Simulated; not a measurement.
A structure relaxed at PBE0-D4/def2-TZVP, charge 0, multiplicity 1:

Cartesian coordinates in Å:
```
C 0.386 0.545 -1.101
C -0.616 0.055 -0.070
C 0.031 -0.630 1.106
F 0.852 0.256 1.789
H 1.087 1.253 -0.655
H -0.115 1.045 -1.932
H 0.967 -0.285 -1.512
H -1.221 0.888 0.300
H -1.312 -0.660 -0.524
H 0.657 -1.470 0.783
H -0.716 -0.997 1.816
```

Problem. Give its formula and SMILES.

Solution. C3H7F, `CCCF`.

Problem. Summarise the bond lengths by kind.

Solution. 2 × C–C 1.507 to 1.519 Å; 7 × C–H 1.091 to 1.096 Å; 1 × C–F 1.387 Å.

Results of the Gaussian-basis code of the program.

Wall time of a run on this molecule: PBE0-D4/def2-TZVP vibrational analysis, 71 s. It ran on 4 threads of Intel Xeon Platinum 8175M. Shared host; development build.
